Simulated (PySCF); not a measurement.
**PBE0/STO-3G run of AlH2F (SMILES [H][Al]([H])[F])**

Aim: the vertical singlet–triplet gap of AlH2F at PBE0/STO-3G, from 2 runs. 

The calculation is run with PySCF 2.14.0.

9 further runs of the same task are left out: 9 set aside as unsound or not needed.

## (1) The molecule

AlH2F: 4 atoms, total charge 0, spin state singlet. As SMILES, `[H][Al]([H])[F]`. Geometry: a GFN2-xTB relaxation, a rough one for these elements and not checked as a minimum.

Bond lengths: Al1–F4 1.642 Å, Al1–H2 1.528 Å, Al1–H3 1.528 Å. Angles: H2–Al1–F4 119.2°, H3–Al1–F4 119.2°, H2–Al1–H3 121.7°.

## (2) A single-point energy at PBE0/STO-3G

File job.py:

```python
from pyscf import gto, dft

mol = gto.Mole()
mol.atom = '''
Al     0.037039     0.061756     0.001776
H      2.923236    -0.033769     0.026607
H     -1.396489     2.567798    -0.036698
F     -1.563786    -2.595784     0.008315
'''
mol.basis = 'sto-3g'
mol.verbose = 3
mol.charge = 0
mol.max_memory = 1860
mol.unit = 'bohr'
mol.build()

mf = dft.RKS(mol)
mf.xc = 'pbe0'
mf.grids.level = 5
mf.conv_tol = 1e-10
mf.kernel()
if not mf.converged:
    mf = mf.newton().run(mf.mo_coeff, mf.mo_occ)

e_tot = mf.e_tot
print('Final energy', e_tot)
```

Launch:

```sh
$ OMP_NUM_THREADS=1 python job.py
```

The program printed:

```text
converged SCF energy = -338.914243789435
Final energy -338.914243789435
```

Run time: 1.8 s. Hardware: 1 thread of Arm Neoverse V2, shared host; peak memory 0.18 GiB.

## (3) The triplet

File job.py:

```python
from pyscf import gto, dft

molecule = gto.M(
    atom=[
    ('Al', (0.019600, 0.032680, 0.000940)),
    ('H', (1.546910, -0.017870, 0.014080)),
    ('H', (-0.738990, 1.358820, -0.019420)),
    ('F', (-0.827520, -1.373630, 0.004400)),
],
    spin=2,
    basis='sto-3g',
    max_memory=1860,
    charge=0,
    verbose=3,
)

mf = dft.UKS(molecule)
mf.xc = 'pbe0'
mf.conv_tol = 1e-10
mf.grids.level = 5
mf.kernel()
if not mf.converged:
    mf = mf.newton().run(mf.mo_coeff, mf.mo_occ)

etot = mf.e_tot
print('E(%s) = %.9f' % ('PBE0', etot))
```

Launch:

```sh
$ OMP_NUM_THREADS=1 python job.py
```

The program printed:

```text
WARN: HOMO 0.0653359368432266 >= LUMO -0.332035386996404

WARN: HOMO 0.163778733912612 >= LUMO 0.0808337819421752

WARN: HOMO 0.106239742701571 >= LUMO -0.0825752832222607

WARN: HOMO 0.0986605092826589 >= LUMO -0.105174328294005

WARN: HOMO 0.105544553532031 >= LUMO -0.10902903020014

WARN: HOMO 0.102276693985441 >= LUMO -0.109407073474129

WARN: HOMO 0.102201698874261 >= LUMO -0.109318050609406

WARN: HOMO 0.102231824825077 >= LUMO -0.109283236672598

WARN: HOMO 0.102234491903447 >= LUMO -0.10924914484606

WARN: HOMO 0.102235115169392 >= LUMO -0.109241870762762

WARN: HOMO 0.102235012043881 >= LUMO -0.10924171177544

WARN: HOMO 0.102234976423196 >= LUMO -0.109241756734242

converged SCF energy = -338.640398887532  <S^2> = 2.001875  2S+1 = 3.0012497
E(PBE0) = -338.640398888
```

Run time: 3.3 s. Hardware: 1 thread of Arm Neoverse V2, shared host; peak memory 0.19 GiB.

## (4) Results

At PBE0/STO-3G:

| quantity | value |
| --- | --- |
| singlet: total energy | -338.91424 Eh |
| singlet: dipole moment | 0.18 D |
| singlet: HOMO energy | -4.39 eV |
| singlet: LUMO energy | 4.95 eV |
| singlet: HOMO–LUMO gap | 9.33 eV |
| triplet: total energy | -338.64040 Eh |
| triplet: dipole moment | 0.66 D |
| triplet: ⟨S²⟩ | 2.002 |
| vertical energy of the triplet above the singlet | 7.452 eV |

In words: At this shape the triplet lies 7.45 eV (719 kJ/mol) above the singlet. In a minimal basis such a difference can be off by several eV, whatever the method. Mulliken charges (triplet) run from -0.13 on H3 to +0.34 on Al1.
